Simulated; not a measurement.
Input file for the program: R-wB97M-V/def2-TZVPPD on H2O (SMILES O) with ghost functions, monomers drawn apart or pushed together. Files ending in .json are basis or fitting sets from the Basis Set Exchange.

Input:
```yaml
crystal:
  periodic: [false, false, false]
  atoms:
    - {symbol: O, position_ang: [-0.03559702, -0.01350472, 0.05466443]}
    - {symbol: H, position_ang: [0.86458813, -0.25174702, -0.19124215]}
    - {symbol: H, position_ang: [-0.57457690, -0.77674907, -0.17889630]}
basis:
  gaussian:
    orbitals: def2-TZVPPD.json
    ghost_atoms:
      - {symbol: Si, position_ang: [-0.04648933, 0.02953383, 2.85766233]}
      - {symbol: H, position_ang: [-0.05726307, 0.04745413, 4.34263831]}
      - {symbol: H, position_ang: [0.57467794, -1.24257532, 2.42388405]}
      - {symbol: H, position_ang: [0.74710051, 1.18020305, 2.37958166]}
      - {symbol: H, position_ang: [-1.44248505, 0.10863410, 2.37923851]}
hamiltonian:
  xc: {name: wB97M-V}
scf: {lower_state_search: off}
```

The head of its log:

```
Functional definition: wB97M-V
[...]
these checks for a lower state are left out or cut short: stability, starts, cluster_reference, orbital_swaps, neighbouring_geometries, increment
integrals: 0.11 GiB planned
812 factors; their error is unknown
integrals: 0.14 GiB planned
268 factors; integrals over basis functions are off by at most 3.4e-5 eV
mean field: 0.87 GiB planned
mean field evaluation 1: about -2076.7717 eV, gradient 4.4e1 eV
mean field evaluation 2: about -2076.0161 eV, gradient 5.1e1 eV
```

Question: What total energy does the run end on?

Answer: -76.4364 hartree.
